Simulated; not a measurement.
# Voigt–Reuss–Hill bulk modulus of α-phase B at several levels of theory

No measured value is used here.

| level (code) | value (GPa) | cell (Å³/atom) |
|---|---|---|
| LDA | 226 | 6.99 |
| PBEsol | … | 7.15 |
| r²SCAN | 215 | 7.22 |

### Question
Complete the blanks.

### Answer

- PBEsol, value (GPa): 218

Each level is taken at its own relaxed cell. Cutoffs differ between the levels. The program's density-functional and Hartree–Fock values are scalar-relativistic unless marked +SOC, with PAW data made under PBE.
